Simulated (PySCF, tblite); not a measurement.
# C2H4OS: changes of charge, part 2 of 3

tblite 0.8.0 and PySCF 2.14.0. Atoms count from 0. The steps go on from the part before.

## (13) Harmonic vibrations (C2H4OS+ (doublet), CC#[O+].[SH]): PBE0-D3(BJ)/def2-SVP

The job: settings as JSON, then the geometry in Å.

```
{"job": {"xc": "PBE0", "basis": "def2-SVP", "d3": "d3bj", "grid": 2, "kind": "hessian"}, "charge": 1, "multiplicity": 2}
C     -0.844585    -0.428742    -0.036245
C     -0.271000     0.899229    -0.158829
O     -0.401134     2.017324    -0.297871
S      2.186494     0.562419     0.021432
H     -1.939336    -0.314005    -0.118327
H     -0.571638    -0.858837     0.939740
H     -0.459453    -1.072770    -0.842627
H      2.337689    -0.769170     0.253981
```

Standard output:

```text
coarse grid: 7368 points
cycle   1  E = -550.9466857306  dE =  6.474e-01  |g| = 5.160e-01  |ddm| = 2.044e+00
cycle   2  E = -550.3631479637  dE =  5.835e-01  |g| = 1.336e+00  |ddm| = 1.205e+00
cycle   3  E = -551.0631872878  dE = -7.000e-01  |g| = 8.748e-02  |ddm| = 8.535e-01
cycle   4  E = -551.0665464138  dE = -3.359e-03  |g| = 4.130e-02  |ddm| = 1.391e-01
cycle   5  E = -551.0674799683  dE = -9.336e-04  |g| = 5.529e-03  |ddm| = 5.311e-02
cycle   6  E = -551.0674997494  dE = -1.978e-05  |g| = 2.380e-03  |ddm| = 1.083e-02
cycle   7  E = -551.0675047106  dE = -4.961e-06  |g| = 8.620e-04  |ddm| = 4.768e-03
final grid: 66864 points
cycle   8  E = -551.1306915664  dE =  9.414e-07  |g| = 8.299e-03  |ddm| = 1.587e-02
cycle   9  E = -551.1306027041  dE =  8.886e-05  |g| = 1.734e-02  |ddm| = 1.807e-02
cycle  10  E = -551.1307198199  dE = -1.171e-04  |g| = 1.845e-03  |ddm| = 1.176e-02
cycle  11  E = -551.1307216108  dE = -1.791e-06  |g| = 1.655e-04  |ddm| = 2.109e-03
cycle  12  E = -551.1307216711  dE = -6.027e-08  |g| = 1.131e-04  |ddm| = 6.078e-04
cycle  13  E = -551.1307217026  dE = -3.148e-08  |g| = 5.140e-05  |ddm| = 5.270e-04
cycle  14  E = -551.1307217099  dE = -7.383e-09  |g| = 2.084e-05  |ddm| = 2.541e-04
cycle  15  E = -551.1307217123  dE = -2.388e-09  |g| = 1.248e-05  |ddm| = 1.311e-04
cycle  16  E = -551.1307217139  dE = -1.566e-09  |g| = 8.990e-06  |ddm| = 1.099e-04
cycle  17  E = -551.1307217152  dE = -1.349e-09  |g| = 5.325e-06  |ddm| = 1.411e-04
cycle  18  E = -551.1307217158  dE = -5.211e-10  |g| = 4.180e-06  |ddm| = 1.022e-04
cycle  19  E = -551.1307217159  dE = -1.257e-10  |g| = 2.047e-06  |ddm| = 4.982e-05
cycle  20  E = -551.1307217159  dE = -2.615e-11  |g| = 1.543e-06  |ddm| = 2.436e-05
converged SCF energy = -551.1307217159

mode    cm-1
  1     -92.7
  2     138.1
  3     170.7
  4     211.1
  5     373.3
  6     431.5
  7     527.4
  8     947.0
  9    1002.1
 10    1021.3
 11    1347.7
 12    1391.9
 13    1398.0
 14    2270.9
 15    2675.4
 16    3050.8
 17    3171.9
 18    3180.8
ZPE 139.978  H(298)-E 159.151  G(298)-E 60.126 kJ/mol  S 332.13 J/(mol K)
```

Wall time 88 s (1 thread of Arm Neoverse V2, shared host); peak memory 1.4 GiB.

Zero-point energy 139.98 kJ/mol (xTB gave 134.82). The log holds an imaginary mode, so this geometry is no minimum and the value is not that of one.

## (14) Single point (C2H4OS): wB97X-D3(BJ)/ma-def2-TZVP

Geometry: PBE0-D3(BJ)/def2-SVP, that of another charge or spin state.

Settings changed since step 13:

```diff
@@ -1,2 +1,2 @@
-{"job": {"xc": "PBE0", "basis": "def2-SVP", "d3": "d3bj", "grid": 2, "kind": "hessian"}, "charge": 1, "multiplicity": 2}
+{"job": {"kind": "sp", "xc": "wB97X", "basis": "ma-def2-TZVP", "d3": "d3bj", "grid": 2}, "charge": 0, "multiplicity": 1}
 C     -0.844585    -0.428742    -0.036245
```

Standard output:

```text
coarse grid: 7368 points
cycle   1  E = -551.9312013699  dE =  4.166e-01  |g| = 8.237e-01  |ddm| = 1.980e+00
cycle   2  E = -551.8250883242  dE =  1.061e-01  |g| = 1.250e+00  |ddm| = 1.401e+00
cycle   3  E = -552.1094763531  dE = -2.844e-01  |g| = 9.997e-02  |ddm| = 6.882e-01
cycle   4  E = -552.1116595936  dE = -2.183e-03  |g| = 5.769e-02  |ddm| = 1.383e-01
cycle   5  E = -552.1123975123  dE = -7.379e-04  |g| = 1.073e-02  |ddm| = 5.007e-02
cycle   6  E = -552.1124641546  dE = -6.664e-05  |g| = 3.685e-03  |ddm| = 2.301e-02
cycle   7  E = -552.1124764185  dE = -1.226e-05  |g| = 1.736e-03  |ddm| = 1.074e-02
cycle   8  E = -552.1124796432  dE = -3.225e-06  |g| = 4.688e-04  |ddm| = 5.802e-03
final grid: 66864 points
cycle   9  E = -552.1131468159  dE = -2.535e-05  |g| = 5.432e-03  |ddm| = 3.479e-02
cycle  10  E = -552.1131434338  dE =  3.382e-06  |g| = 7.213e-03  |ddm| = 6.391e-03
cycle  11  E = -552.1131519918  dE = -8.558e-06  |g| = 5.844e-04  |ddm| = 3.396e-03
cycle  12  E = -552.1131520722  dE = -8.040e-08  |g| = 1.955e-04  |ddm| = 7.267e-04
cycle  13  E = -552.1131520929  dE = -2.069e-08  |g| = 7.433e-05  |ddm| = 3.737e-04
cycle  14  E = -552.1131520978  dE = -4.888e-09  |g| = 2.984e-05  |ddm| = 1.827e-04
converged SCF energy = -552.1131520978
```

Run time: 4.5 s. Hardware: 1 thread of Arm Neoverse V2, shared host; peak memory 0.6 GiB.

## (15) Single point (C₂H₄OS+ (doublet), CC#[O+].[SH]): wB97X-D3(BJ)/ma-def2-TZVP

Geometry: PBE0-D3(BJ)/def2-SVP.

Settings changed since step 14:

```diff
@@ -1,2 +1,2 @@
-{"job": {"kind": "sp", "xc": "wB97X", "basis": "ma-def2-TZVP", "d3": "d3bj", "grid": 2}, "charge": 0, "multiplicity": 1}
+{"job": {"kind": "sp", "xc": "wB97X", "basis": "ma-def2-TZVP", "d3": "d3bj", "grid": 2}, "charge": 1, "multiplicity": 2}
 C     -0.844585    -0.428742    -0.036245
```

Standard output:

```text
final grid: 66864 points
cycle   1  E = -551.7927613586  dE = -4.968e-02  |g| = 2.021e-01  |ddm| = 5.533e-01
cycle   2  E = -551.7986139894  dE = -5.853e-03  |g| = 1.768e-01  |ddm| = 3.119e-01
cycle   3  E = -551.8079991598  dE = -9.385e-03  |g| = 5.124e-02  |ddm| = 1.115e-01
cycle   4  E = -551.8088727462  dE = -8.736e-04  |g| = 8.002e-03  |ddm| = 2.706e-02
cycle   5  E = -551.8089279636  dE = -5.522e-05  |g| = 2.703e-03  |ddm| = 1.232e-02
cycle   6  E = -551.8089395205  dE = -1.156e-05  |g| = 1.064e-03  |ddm| = 7.013e-03
cycle   7  E = -551.8089422799  dE = -2.759e-06  |g| = 4.941e-04  |ddm| = 3.161e-03
cycle   8  E = -551.8089435035  dE = -1.224e-06  |g| = 2.298e-04  |ddm| = 2.466e-03
cycle   9  E = -551.8089438400  dE = -3.365e-07  |g| = 9.374e-05  |ddm| = 1.519e-03
cycle  10  E = -551.8089438890  dE = -4.901e-08  |g| = 5.556e-05  |ddm| = 4.741e-04
cycle  11  E = -551.8089439077  dE = -1.865e-08  |g| = 4.291e-05  |ddm| = 2.119e-04
cycle  12  E = -551.8089439262  dE = -1.853e-08  |g| = 3.707e-05  |ddm| = 2.056e-04
cycle  13  E = -551.8089439555  dE = -2.931e-08  |g| = 2.848e-05  |ddm| = 4.072e-04
cycle  14  E = -551.8089439734  dE = -1.787e-08  |g| = 2.471e-05  |ddm| = 3.616e-04
cycle  15  E = -551.8089439832  dE = -9.788e-09  |g| = 1.357e-05  |ddm| = 3.290e-04
converged SCF energy = -551.8089439832
```

Run time: 11 s. Hardware: 1 thread of Arm Neoverse V2, shared host; peak memory 0.65 GiB.

## (16) Single point (C2H4OS): wB97X-D3(BJ)/ma-def2-TZVP in acetonitrile

Geometry: PBE0-D3(BJ)/def2-SVP.

The job: settings as JSON, then the geometry in Å.

```
{"job": {"kind": "sp", "xc": "wB97X", "basis": "ma-def2-TZVP", "d3": "d3bj", "grid": 2, "solvent": "acetonitrile"}, "charge": 0, "multiplicity": 1}
C     -0.735089    -0.413809     0.014058
C      0.118171     0.817481    -0.147644
O     -0.309092     1.909865    -0.386047
S      1.896530     0.593507     0.036051
H     -1.787375    -0.127479    -0.109140
H     -0.583589    -0.859504     1.008434
H     -0.464079    -1.168019    -0.739883
H      1.881180    -0.734602     0.277398
```

Standard output:

```text
final grid: 66864 points
cycle   1  E = -552.1857142632  dE = -1.611e-03  |g| = 3.892e-02  |ddm| = 1.923e-01
cycle   2  E = -552.1857519787  dE = -3.772e-05  |g| = 4.460e-02  |ddm| = 6.494e-02
cycle   3  E = -552.1860843410  dE = -3.324e-04  |g| = 5.374e-03  |ddm| = 2.316e-02
cycle   4  E = -552.1860979941  dE = -1.365e-05  |g| = 1.608e-03  |ddm| = 1.488e-02
cycle   5  E = -552.1860995284  dE = -1.534e-06  |g| = 3.922e-04  |ddm| = 5.712e-03
cycle   6  E = -552.1860995889  dE = -6.050e-08  |g| = 1.167e-04  |ddm| = 1.005e-03
cycle   7  E = -552.1860995970  dE = -8.117e-09  |g| = 4.064e-05  |ddm| = 4.930e-04
converged SCF energy = -552.1860995970
```

Wall time 4.2 s (1 thread of Arm Neoverse V2, shared host); peak memory 0.64 GiB.

## (17) Single point (C2H4OS+ (doublet), CC#[O+].[SH]): wB97X-D3(BJ)/ma-def2-TZVP in acetonitrile

Geometry: PBE0-D3(BJ)/def2-SVP.

The job: settings as JSON, then the geometry in Å.

```
{"job": {"kind": "sp", "xc": "wB97X", "basis": "ma-def2-TZVP", "d3": "d3bj", "grid": 2, "solvent": "acetonitrile"}, "charge": 1, "multiplicity": 2}
C     -0.844585    -0.428742    -0.036245
C     -0.271000     0.899229    -0.158829
O     -0.401134     2.017324    -0.297871
S      2.186494     0.562419     0.021432
H     -1.939336    -0.314005    -0.118327
H     -0.571638    -0.858837     0.939740
H     -0.459453    -1.072770    -0.842627
H      2.337689    -0.769170     0.253981
```

Standard output:

```text
final grid: 66864 points
cycle   1  E = -551.9070041303  dE = -1.387e-03  |g| = 3.394e-02  |ddm| = 1.561e-01
cycle   2  E = -551.9068041259  dE =  2.000e-04  |g| = 4.529e-02  |ddm| = 5.440e-02
cycle   3  E = -551.9074917335  dE = -6.876e-04  |g| = 3.437e-03  |ddm| = 1.951e-02
cycle   4  E = -551.9075029052  dE = -1.117e-05  |g| = 1.324e-03  |ddm| = 7.694e-03
cycle   5  E = -551.9075053489  dE = -2.444e-06  |g| = 3.090e-04  |ddm| = 4.283e-03
cycle   6  E = -551.9075055415  dE = -1.926e-07  |g| = 1.271e-04  |ddm| = 9.490e-04
cycle   7  E = -551.9075055882  dE = -4.670e-08  |g| = 3.951e-05  |ddm| = 5.855e-04
cycle   8  E = -551.9075055957  dE = -7.449e-09  |g| = 2.418e-05  |ddm| = 1.730e-04
converged SCF energy = -551.9075055957
```

It took 7.1 s on 1 thread of Arm Neoverse V2, shared host; peak memory 0.65 GiB.

## (18) Changes of charge: wB97X-D3(BJ)/ma-def2-TZVP

This step combines the energies above: geometries from PBE0-D3(BJ)/def2-SVP, zero-point and thermal terms from PBE0-D3(BJ)/def2-SVP.

The job: settings as JSON, then the geometry in Å.

```
{"job": {"kind": "rx", "dirs": [1], "geom": {"xc": "PBE0", "basis": "def2-SVP", "d3": "d3bj", "grid": 1}, "hess": 1, "level": {"xc": "wB97X", "basis": "ma-def2-TZVP", "d3": "d3bj", "solvents": ["acetonitrile"]}}, "charge": 0, "multiplicity": 1}
C     -0.735089    -0.413809     0.014058
C      0.118171     0.817481    -0.147644
O     -0.309092     1.909865    -0.386047
S      1.896530     0.593507     0.036051
H     -1.787375    -0.127479    -0.109140
H     -0.583589    -0.859504     1.008434
H     -0.464079    -1.168019    -0.739883
H      1.881180    -0.734602     0.277398
```

Output (the driver's rows laid out field by field):

```text
ionisation and electron attachment, wB97X-D3(BJ)/ma-def2-TZVP // PBE0-D3(BJ)/def2-SVP

row 1
  change                  oxidation
  charge                  1
  multiplicity            2
  vertical_ev             10.1791
  vertical_s2             0.76
  formula                 C2H4OS
  smiles                  CC#[O+].[SH]
  kept                    no
  pieces                  2
  point_group             C1
  faults                  imaginary_mode
  adiabatic_electronic_ev 9.9934
  adiabatic_ev            9.9131
  free_energy_ev          9.8485
  s2                      0.756
  bonds_moved             1 3 1.802 2.487; 1 2 1.197 1.134; 0 1 1.507 1.452; 3 7 1.35 1.36
  spin_on                 3 S 1.045
  charge_moved            2 O 0.308; 1 C 0.257; 3 S 0.156
  vertical_back_ev        8.2779
  relaxation_parent_ev    1.7154
  relaxation_ion_ev       0.1857
  reorganisation_ev       1.9011
  solution                solvent acetonitrile, absolute_potential_v 7.436, solvation_parent_kj -26.01, solvation_ion_kj -258.77
```

It took 5.2 min on 1 thread of Arm Neoverse V2, shared host; peak memory 0.65 GiB.

Energy taken up on oxidation, or given off on reduction (eV; adiabatic with zero-point energy):

```csv
change,product,vertical,adiabatic,free energy,reorganisation,⟨S²⟩
oxidation (multiplicity 2),CC#[O+].[SH] (rearranged),10.18,9.91,9.85,1.90,0.76
```

On oxidation to multiplicity 2 charge changes most on O2 (+0.31 e), C1 (+0.26 e), S3 (+0.16 e); the spin sits on S3 (1.04); the bond C1–S3 goes from 1.802 to 2.487 Å; the absolute potential is 7.44 V in acetonitrile.

The driver flags rows whose values are rough: an imaginary mode (oxidation).

## (19) Single point (C2H4OS): r2SCAN/aug-pcseg-1

Geometry: PBE0-D3(BJ)/def2-SVP.

The job: settings as JSON, then the geometry in Å.

```
{"job": {"kind": "sp", "xc": "r2SCAN", "basis": "aug-pcseg-1", "grid": 3}, "charge": 0, "multiplicity": 1}
C     -0.735089    -0.413809     0.014058
C      0.118171     0.817481    -0.147644
O     -0.309092     1.909865    -0.386047
S      1.896530     0.593507     0.036051
H     -1.787375    -0.127479    -0.109140
H     -0.583589    -0.859504     1.008434
H     -0.464079    -1.168019    -0.739883
H      1.881180    -0.734602     0.277398
```

Standard output:

```text
coarse grid: 31744 points
cycle   1  E = -551.7669011806  dE =  4.198e-01  |g| = 7.559e-01  |ddm| = 4.128e+00
cycle   2  E = -550.7977025225  dE =  9.692e-01  |g| = 2.211e+00  |ddm| = 3.972e+00
cycle   3  E = -551.8743796265  dE = -1.077e+00  |g| = 1.981e-01  |ddm| = 3.573e+00
cycle   4  E = -551.8831542363  dE = -8.775e-03  |g| = 1.053e-01  |ddm| = 5.170e-01
cycle   5  E = -551.8859217781  dE = -2.768e-03  |g| = 2.961e-02  |ddm| = 1.753e-01
cycle   6  E = -551.8861316106  dE = -2.098e-04  |g| = 8.913e-03  |ddm| = 5.410e-02
cycle   7  E = -551.8861572283  dE = -2.562e-05  |g| = 2.056e-03  |ddm| = 1.980e-02
cycle   8  E = -551.8861583156  dE = -1.087e-06  |g| = 3.667e-04  |ddm| = 4.208e-03
final grid: 100432 points
cycle   9  E = -551.8864338780  dE =  4.257e-07  |g| = 2.205e-03  |ddm| = 6.466e-03
cycle  10  E = -551.8864280249  dE =  5.853e-06  |g| = 5.712e-03  |ddm| = 8.509e-03
cycle  11  E = -551.8864348209  dE = -6.796e-06  |g| = 3.804e-04  |ddm| = 6.649e-03
cycle  12  E = -551.8864348572  dE = -3.624e-08  |g| = 7.762e-05  |ddm| = 6.434e-04
cycle  13  E = -551.8864348592  dE = -2.014e-09  |g| = 1.786e-05  |ddm| = 1.793e-04
converged SCF energy = -551.8864348592
```

Run time: 10 s. Hardware: 1 thread of Arm Neoverse V2, shared host.

## (20) Single point (C2H4OS+ (doublet)): r2SCAN/aug-pcseg-1

Geometry: PBE0-D3(BJ)/def2-SVP, that of another charge or spin state.

Settings changed since step 19:

```diff
@@ -1,2 +1,2 @@
-{"job": {"kind": "sp", "xc": "r2SCAN", "basis": "aug-pcseg-1", "grid": 3}, "charge": 0, "multiplicity": 1}
+{"job": {"kind": "sp", "xc": "r2SCAN", "basis": "aug-pcseg-1", "grid": 3}, "charge": 1, "multiplicity": 2}
 C     -0.735089    -0.413809     0.014058
```

Standard output:

```text
final grid: 100432 points
cycle   1  E = -551.5192187209  dE = -1.120e-10  |g| = 2.084e-05  |ddm| = 9.672e-05
converged SCF energy = -551.5192187209
```

Wall time 56 s (1 thread of Arm Neoverse V2, shared host); peak memory 0.49 GiB.

## (21) Single point (C2H4OS): r2SCAN/aug-pcseg-1

Geometry: PBE0-D3(BJ)/def2-SVP, that of another charge or spin state.

The job: settings as JSON, then the geometry in Å.

```
{"job": {"kind": "sp", "xc": "r2SCAN", "basis": "aug-pcseg-1", "grid": 3}, "charge": 0, "multiplicity": 1}
C     -0.844585    -0.428742    -0.036245
C     -0.271000     0.899229    -0.158829
O     -0.401134     2.017324    -0.297871
S      2.186494     0.562419     0.021432
H     -1.939336    -0.314005    -0.118327
H     -0.571638    -0.858837     0.939740
H     -0.459453    -1.072770    -0.842627
H      2.337689    -0.769170     0.253981
```

Standard output:

```text
coarse grid: 31744 points
cycle   1  E = -551.7014132933  dE =  3.586e-01  |g| = 7.080e-01  |ddm| = 3.900e+00
cycle   2  E = -549.9858479073  dE =  1.716e+00  |g| = 2.238e+00  |ddm| = 5.087e+00
cycle   3  E = -551.5832569173  dE = -1.597e+00  |g| = 1.028e+00  |ddm| = 5.012e+00
cycle   4  E = -551.8071729523  dE = -2.239e-01  |g| = 2.759e-01  |ddm| = 1.583e+00
cycle   5  E = -551.8326814286  dE = -2.551e-02  |g| = 5.582e-02  |ddm| = 4.409e-01
cycle   6  E = -551.8336107775  dE = -9.293e-04  |g| = 2.012e-02  |ddm| = 9.067e-02
cycle   7  E = -551.8337277530  dE = -1.170e-04  |g| = 4.354e-03  |ddm| = 3.354e-02
cycle   8  E = -551.8337342321  dE = -6.479e-06  |g| = 9.527e-04  |ddm| = 1.011e-02
final grid: 100432 points
cycle   9  E = -551.8339722535  dE =  4.262e-06  |g| = 4.314e-03  |ddm| = 9.674e-03
cycle  10  E = -551.8339249568  dE =  4.730e-05  |g| = 1.345e-02  |ddm| = 2.583e-02
cycle  11  E = -551.8339773237  dE = -5.237e-05  |g| = 4.965e-04  |ddm| = 2.042e-02
cycle  12  E = -551.8339774040  dE = -8.029e-08  |g| = 1.558e-04  |ddm| = 1.034e-03
cycle  13  E = -551.8339774108  dE = -6.864e-09  |g| = 2.884e-05  |ddm| = 2.717e-04
converged SCF energy = -551.8339774108
```

Run time: 9.8 s. Hardware: 1 thread of Arm Neoverse V2, shared host.

## (22) Single point (C2H4OS+ (doublet), CC#[O+].[SH]): r2SCAN/aug-pcseg-1

Geometry: PBE0-D3(BJ)/def2-SVP.

Settings changed since step 21:

```diff
@@ -1,2 +1,2 @@
-{"job": {"kind": "sp", "xc": "r2SCAN", "basis": "aug-pcseg-1", "grid": 3}, "charge": 0, "multiplicity": 1}
+{"job": {"kind": "sp", "xc": "r2SCAN", "basis": "aug-pcseg-1", "grid": 3}, "charge": 1, "multiplicity": 2}
 C     -0.844585    -0.428742    -0.036245
```

Standard output:

```text
final grid: 100432 points
cycle   1  E = -551.4401215885  dE =  2.427e-02  |g| = 3.475e-01  |ddm| = 1.240e+00
cycle   2  E = -551.0135661048  dE =  4.266e-01  |g| = 8.606e-01  |ddm| = 2.061e+00
cycle   3  E = -551.5203925053  dE = -5.068e-01  |g| = 1.126e-01  |ddm| = 1.512e+00
cycle   4  E = -551.5268988401  dE = -6.506e-03  |g| = 4.688e-02  |ddm| = 3.235e-01
cycle   5  E = -551.5280329638  dE = -1.134e-03  |g| = 2.539e-02  |ddm| = 1.044e-01
cycle   6  E = -551.5282733917  dE = -2.404e-04  |g| = 6.199e-03  |ddm| = 3.053e-02
cycle   7  E = -551.5282966642  dE = -2.327e-05  |g| = 1.627e-03  |ddm| = 1.097e-02
cycle   8  E = -551.5282984288  dE = -1.765e-06  |g| = 4.698e-04  |ddm| = 3.168e-03
cycle   9  E = -551.5282987134  dE = -2.846e-07  |g| = 2.058e-04  |ddm| = 2.262e-03
cycle  10  E = -551.5282987820  dE = -6.864e-08  |g| = 8.470e-05  |ddm| = 1.026e-03
cycle  11  E = -551.5282988065  dE = -2.443e-08  |g| = 4.148e-05  |ddm| = 7.318e-04
cycle  12  E = -551.5282988130  dE = -6.544e-09  |g| = 2.683e-05  |ddm| = 3.148e-04
converged SCF energy = -551.5282988130
```

Run time: 21 s. Hardware: 1 thread of Arm Neoverse V2, shared host.

## (23) Changes of charge: r2SCAN/aug-pcseg-1

This step combines the energies above: geometries from PBE0-D3(BJ)/def2-SVP, zero-point and thermal terms from PBE0-D3(BJ)/def2-SVP.

The job: settings as JSON, then the geometry in Å.

```
{"job": {"kind": "rx", "dirs": [1], "geom": {"xc": "PBE0", "basis": "def2-SVP", "d3": "d3bj", "grid": 1}, "hess": 1, "level": {"xc": "r2SCAN", "basis": "aug-pcseg-1", "grid": 3}}, "charge": 0, "multiplicity": 1}
C     -0.735089    -0.413809     0.014058
C      0.118171     0.817481    -0.147644
O     -0.309092     1.909865    -0.386047
S      1.896530     0.593507     0.036051
H     -1.787375    -0.127479    -0.109140
H     -0.583589    -0.859504     1.008434
H     -0.464079    -1.168019    -0.739883
H      1.881180    -0.734602     0.277398
```

Output (the driver's rows laid out field by field):

```text
ionisation and electron attachment, r2SCAN/aug-pcseg-1 // PBE0-D3(BJ)/def2-SVP

row 1
  change                  oxidation
  charge                  1
  multiplicity            2
  vertical_ev             9.9925
  vertical_s2             0.758
  formula                 C2H4OS
  smiles                  CC#[O+].[SH]
  kept                    no
  pieces                  2
  point_group             C1
  faults                  imaginary_mode
  adiabatic_electronic_ev 9.7454
  adiabatic_ev            9.6651
  free_energy_ev          9.6005
  s2                      0.759
  bonds_moved             1 3 1.802 2.487; 1 2 1.197 1.134; 0 1 1.507 1.452; 3 7 1.35 1.36
  spin_on                 3 S 1.063
  charge_moved            2 O 0.295; 1 C 0.227; 3 S 0.199
  vertical_back_ev        8.3179
  relaxation_parent_ev    1.4274
  relaxation_ion_ev       0.2471
  reorganisation_ev       1.6745
```

It took 96 s on 1 thread of Arm Neoverse V2, shared host.

Energy taken up on oxidation, or given off on reduction (eV; adiabatic with zero-point energy):

```csv
change,product,vertical,adiabatic,free energy,reorganisation,⟨S²⟩
oxidation (multiplicity 2),CC#[O+].[SH] (rearranged),9.99,9.67,9.60,1.67,0.76
```

On oxidation to multiplicity 2 charge changes most on O2 (+0.29 e), C1 (+0.23 e), S3 (+0.20 e); the spin sits on S3 (1.06); the bond C1–S3 goes from 1.802 to 2.487 Å.

The driver flags rows whose values are rough: an imaginary mode (oxidation).

## (24) Single point (C₂H₄OS): wB97X-D3(BJ)/ma-def2-SVP

Geometry: PBE0-D3(BJ)/def2-SVP.

The job: settings as JSON, then the geometry in Å.

```
{"job": {"kind": "sp", "xc": "wB97X", "basis": "ma-def2-SVP", "d3": "d3bj", "grid": 2}, "charge": 0, "multiplicity": 1}
C     -0.735089    -0.413809     0.014058
C      0.118171     0.817481    -0.147644
O     -0.309092     1.909865    -0.386047
S      1.896530     0.593507     0.036051
H     -1.787375    -0.127479    -0.109140
H     -0.583589    -0.859504     1.008434
H     -0.464079    -1.168019    -0.739883
H      1.881180    -0.734602     0.277398
```

Standard output:

```text
coarse grid: 7368 points
cycle   1  E = -551.6518234224  dE =  5.350e-01  |g| = 8.140e-01  |ddm| = 2.969e+00
cycle   2  E = -551.5139182066  dE =  1.379e-01  |g| = 1.252e+00  |ddm| = 1.951e+00
cycle   3  E = -551.8021826264  dE = -2.883e-01  |g| = 6.029e-02  |ddm| = 1.149e+00
cycle   4  E = -551.8031881121  dE = -1.005e-03  |g| = 3.210e-02  |ddm| = 1.283e-01
cycle   5  E = -551.8034907758  dE = -3.027e-04  |g| = 8.180e-03  |ddm| = 5.278e-02
cycle   6  E = -551.8035278260  dE = -3.705e-05  |g| = 2.776e-03  |ddm| = 2.239e-02
cycle   7  E = -551.8035337061  dE = -5.880e-06  |g| = 8.627e-04  |ddm| = 1.085e-02
final grid: 66864 points
cycle   8  E = -551.8709696977  dE = -1.035e-05  |g| = 5.381e-03  |ddm| = 2.049e-02
cycle   9  E = -551.8709660231  dE =  3.675e-06  |g| = 7.228e-03  |ddm| = 9.697e-03
cycle  10  E = -551.8709753503  dE = -9.327e-06  |g| = 3.525e-04  |ddm| = 5.688e-03
cycle  11  E = -551.8709753921  dE = -4.178e-08  |g| = 1.291e-04  |ddm| = 6.364e-04
cycle  12  E = -551.8709754027  dE = -1.063e-08  |g| = 3.901e-05  |ddm| = 4.138e-04
cycle  13  E = -551.8709754041  dE = -1.386e-09  |g| = 1.491e-05  |ddm| = 1.400e-04
converged SCF energy = -551.8709754041
```

Wall time 1.9 s (1 thread of Arm Neoverse V2, shared host).

## (25) Single point (C2H4OS+ (doublet)): wB97X-D3(BJ)/ma-def2-SVP

Geometry: PBE0-D3(BJ)/def2-SVP, that of another charge or spin state.

Settings changed since step 24:

```diff
@@ -1,2 +1,2 @@
-{"job": {"kind": "sp", "xc": "wB97X", "basis": "ma-def2-SVP", "d3": "d3bj", "grid": 2}, "charge": 0, "multiplicity": 1}
+{"job": {"kind": "sp", "xc": "wB97X", "basis": "ma-def2-SVP", "d3": "d3bj", "grid": 2}, "charge": 1, "multiplicity": 2}
 C     -0.735089    -0.413809     0.014058
```

Standard output:

```text
final grid: 66864 points
cycle   1  E = -551.4909512042  dE = -7.844e-11  |g| = 8.277e-06  |ddm| = 1.941e-05
converged SCF energy = -551.4909512042
```

It took 11 s on 1 thread of Arm Neoverse V2, shared host.

(Part 2 of 3 ends here.)
